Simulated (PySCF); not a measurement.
A side-by-side comparison of computed properties.

First species: SnF2.
SMILES: `[Sn]([F])[F]`

Second species: thioacetone, C₃H₆S.
Atom-mapped SMILES: `[CH3:1][C:2]([CH3:3])=[S:4]` (hydrogens: H5, H6, H7 on C1; H8, H9, H10 on C3)

Levels: CAM-B3LYP/def2-SVPD for dipole moment, HOMO energy, LUMO energy, HOMO–LUMO gap and static isotropic polarisability; TDDFT CAM-B3LYP/def2-SVPD for lowest singlet excitation; TDA CAM-B3LYP/def2-SVPD for lowest triplet excitation (Tamm–Dancoff); ΔSCF CAM-B3LYP/def2-SVPD for vertical ionisation energy and vertical electron affinity; PBE0-D3(BJ)/def2-SVP for rotational constant A and rotational constant C. Geometries: PBE0-D3(BJ)/def2-SVP. Each structure is a single optimised conformer of the isolated species (atoms past krypton carry core potentials, spin–orbit coupling is left out). Electronic properties by PySCF.

Values for the first species:

```
Dipole moment                            : 4.12 D
HOMO energy                              : -10.28 eV
LUMO energy                              : -2.04 eV
HOMO–LUMO gap                            : 8.24 eV
Lowest singlet excitation                : 5.09 eV
Lowest triplet excitation (Tamm–Dancoff) : 3.62 eV
Static isotropic polarisability          : 36.6 au
Vertical ionisation energy               : 11.59 eV
Vertical electron affinity               : 1.00 eV
Rotational constant A                    : 10.183 GHz
Rotational constant C                    : 3.926 GHz
```

Question: Estimate the same properties for the second species, and the change in each.

Answer: 
```csv
property,first,second,second less first
dipole moment,4.12 D,2.99 D,-1.13 D
HOMO energy,-10.28 eV,-7.68 eV,+2.60 eV
LUMO energy,-2.04 eV,-0.85 eV,+1.19 eV
HOMO–LUMO gap,8.24 eV,6.83 eV,-1.41 eV
lowest singlet excitation,5.09 eV,2.57 eV,-2.52 eV
lowest triplet excitation (Tamm–Dancoff),3.62 eV,2.12 eV,-1.50 eV
static isotropic polarisability,36.6 au,60.4 au,+23.8 au
vertical ionisation energy,11.59 eV,8.59 eV,-3.00 eV
vertical electron affinity,1.00 eV,0.14 eV,-0.86 eV
rotational constant A,10.183 GHz,8.763 GHz,-1.420 GHz
rotational constant C,3.926 GHz,3.289 GHz,-0.637 GHz
```

On the first: The polarisability is 5.42 Å³ as a volume (1 au = 0.148185 Å³). The ΔSCF ionisation energy exceeds −ε(HOMO) by 1.31 eV with CAM-B3LYP. Atoms past krypton carry effective core potentials; spin–orbit coupling is left out.

On the second: −ε(LUMO) is 0.85 eV against a ΔSCF electron affinity of 0.14 eV. S1 lies 4.26 eV below the HOMO–LUMO gap; its leading configuration is HOMO→LUMO, weight 0.99.

Wall time of the runs with 3 to 10 atoms in the input: PBE0-D3(BJ)/def2-SVP geometry optimisation (2 runs), 4.7 to 16 s each; TDDFT CAM-B3LYP/def2-SVPD (2 runs), 6 to 32 s each. They ran on one thread of Arm Neoverse V2 (where recorded). The times give a sense of scale, and aren't a controlled comparison. Some hosts were shared with other jobs.
